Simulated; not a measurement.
Species: diboron tetrafluoride, B$_{2}$F$_{4}$, net charge 0, singlet state. SMILES: FB(F)B(F)F
Structure (B3LYP-D3(BJ)/def2-TZVP minimum search):
```xyz
6

F     -1.5495    -0.8754     0.7120
B     -0.8563    -0.0458    -0.0490
F     -1.5426     0.7102    -0.8889
B      0.8563     0.0458     0.0490
F      1.6339    -0.7156    -0.7017
F      1.4582     0.8808     0.8786
```


Quantity: enthalpy of formation at 298 K (from the atomisation energy, B3LYP-D3(BJ)/def2-TZVP harmonic zero-point and thermal terms from the program, and the atoms' enthalpies of formation in the G2/97 table, which holds older values for B and Si; no spin-orbit terms, and no core term in the frozen-core levels), in kcal/mol. Correlated levels leave the core frozen unless marked. UHF or UKS for open shells. No spin-orbit coupling. Non-relativistic. The coupled-cluster limit lacks core correlation, which all-electron functionals hold. Basis-set limits of correlation are two-point, X^-3; Hartree-Fock from the larger set.

```
level                          program  enthalpy of formation at 298 K (kcal/mol)
----------------------  --------------  -----------------------------------------
HF/cc-pVDZ                     unnamed                                     -154.6
PBE/def2-TZVPD                 unnamed                                     -360.5
BLYP-D3(BJ)/def2-TZVPD  unnamed + dftd3                                     -341.9
revPBE/def2-TZVPD              unnamed                                     -328.1
r2SCAN-D4/def2-TZVPD   unnamed + dftd4                                     -346.3
PBE0-D3(BJ)/def2-TZVPD  unnamed + dftd3                                     -339.5
BHLYP/def2-TZVPD               unnamed                                     -305.0
```

What does CCSD(T)/CBS(cc-pVTZ,cc-pVQZ) give?

-338.5 kcal/mol, so BHLYP/def2-TZVPD differs from it by 33.5 kcal/mol.
